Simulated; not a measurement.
Job for the program: R-B3LYP/def2-TZVPPD on BF3 (SMILES FB(F)F). Files ending in .json are basis or fitting sets from the Basis Set Exchange.

Input:
```yaml
crystal:
  periodic: [false, false, false]
  atoms:
    - {symbol: F, position_ang: [1.05791979, -0.78438271, 0.30186759]}
    - {symbol: B, position_ang: [0.02946766, 0.02507244, 0.57220025]}
    - {symbol: F, position_ang: [0.21096397, 1.34710422, 0.36965325]}
    - {symbol: F, position_ang: [-1.21322866, -0.46047264, 0.36873772]}
basis:
  gaussian:
    orbitals: def2-TZVPPD.json
hamiltonian:
  xc: {name: B3LYP}
scf: {lower_state_search: off}
```

The head of its log:

```
WARN dft: RAYON_NUM_THREADS=1 ignored (pool sized by the plan → 1); use --threads N
Functional definition: B3LYP
these checks for a lower state are left out or cut short: stability, starts, cluster_reference, orbital_swaps, neighbouring_geometries, increment
integrals: 0.05 GiB planned
756 factors; their error is unknown
mean field: 0.54 GiB planned
mean field evaluation 1: about -8832.1977 eV, gradient 5.1e1 eV
mean field evaluation 2: about -8827.2989 eV, gradient 8.0e1 eV
```

Predict the final total energy.

-324.6992 hartree.
